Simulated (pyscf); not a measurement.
O=V(F)(F)–F + H₂ -> O=VH(F)–F + HF, a four-centre exchange (singlet surface; F–V, H–H broken, H–V, F–H formed). Single points on ωB97X-D3(BJ)/def2-SVP structures (PySCF, gas phase). Energies in kJ/mol from the separated reactants.

Small-basis levels: PySCF, no dispersion term, spherical d functions. 

**Question.** In single points BP86/6-31G*+LANL2DZ puts the saddle at 188.0 kJ/mol and the reaction energy at +207.9 kJ/mol. Should these be trusted to within a few kcal/mol? Compare with ωB97M-D3(BJ)/def2-TZVP.

**Answer.** ωB97M-D3(BJ)/def2-TZVP gives ΔE‡ = 155.7 kJ/mol and ΔE = +117.0 kJ/mol. BP86/6-31G*+LANL2DZ lies 32.4 kJ/mol over it in the barrier and 90.9 kJ/mol over it in the reaction energy, so on this step it does not hold to within 12.6 kJ/mol. At BP86/6-31G*+LANL2DZ this geometry lies under one side, so its ΔE‡ may be no barrier of that level. ωB97M-D3(BJ)/def2-TZVP has limits of its own. At the saddle there is also a short H–V contact that neither side keeps. One saddle was located; it need not be the lowest between these sides.
